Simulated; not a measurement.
System: CaCl2 (Pnnm, No. 58). Method: PBE (PAW).

Numerical settings: plane-wave cutoff 500 eV, scalar-relativistic PAW data made under PBE.

Computed at the level's own relaxed cell.

### Question
Estimate the equilibrium volume per atom that the calculation returns.

### Answer

- equilibrium volume per atom = 29.13 Å³/atom
